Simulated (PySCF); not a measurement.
Frontier levels across methods

Species: C₃H₇P.
Structure used (PBE0-D3(BJ)/def2-SVP), in Å, numbered top down from 1:
```
atom  x, y, z in Å
C1     1.9840   -0.1771   -0.6430
C2     1.0041   -0.3369    0.2513
P3    -0.2680    0.8851    0.7033
C4    -1.8040   -0.0169    0.1778
H5     2.0541    0.7202   -1.2668
H6     2.7601   -0.9366   -0.7815
H7     0.9861   -1.2531    0.8576
H8    -0.1219    1.7224   -0.4454
H9    -1.7366   -0.4292   -0.8390
H10   -2.6592    0.6727    0.2370
H11   -1.9922   -0.8381    0.8857
```

Basis pcSseg-2 throughout (PySCF), one geometry. Geometry: PBE0-D3(BJ)/def2-SVP, one conformer, isolated molecule.

Q: How do the orbital energies, the gap and the dipole change with the method?

A: 
```
  method           kind  HOMO (eV)  LUMO (eV)  gap (eV)  μ (D)  SCF cycles
    BLYP            GGA      -5.43      -1.20      4.23   1.12          14
   B97-D            GGA      -5.52      -1.22      4.30   1.17          15
    OPBE            GGA      -5.54      -1.22      4.32   1.25          15
     PBE            GGA      -5.56      -1.33      4.23   1.19          14
     KT2            GGA      -5.60      -1.31      4.29   1.16          15
     KT3            GGA      -5.62      -1.28      4.34   1.14          14
    BP86            GGA      -5.65      -1.40      4.26   1.19          14
     LDA            LDA      -5.66      -1.54      4.12   1.23          14
   B3LYP  global hybrid      -6.43      -0.60      5.83   1.15          14
    PBE0  global hybrid      -6.61      -0.38      6.24   1.22          14
mPW1PW91  global hybrid      -6.63      -0.38      6.26   1.21          14
      HF   Hartree–Fock      -8.99       2.68     11.67   1.25          10
```

The HOMO spans 3.56 eV, from BLYP down to HF, and the gap runs from 4.12 eV (LDA) to 11.67 eV (HF). Over the methods BLYP (0 %), B97-D (0 %), OPBE (0 %), PBE (0 %), KT2 (0 %), KT3 (0 %), BP86 (0 %), LDA (0 %), B3LYP (20 %), PBE0 (25 %), mPW1PW91 (25 %), HF (100 %), a straight line through the gap against the share of exact exchange rises by 0.74 eV for each 10 % (correlation coefficient 0.999). The dipole ranges from 1.12 D (BLYP) to 1.25 D (HF). This basis has no diffuse functions.

Cost: 12 timed runs behind this (inputs of 11 atoms) took 7.8 to 21 s of wall time each (median 20 s), on one thread of Intel Xeon 6975P-C. Of these: HF/pcSseg-2 NMR shielding, 7.8 s; B3LYP/pcSseg-2 NMR shielding, 14 s; LDA/pcSseg-2 NMR shielding, 17 s; KT3/pcSseg-2 NMR shielding, 20 s; OPBE/pcSseg-2 NMR shielding, 21 s; KT2/pcSseg-2 NMR shielding, 21 s. The times give a sense of scale, and aren't a controlled comparison. The hosts were shared with other jobs.
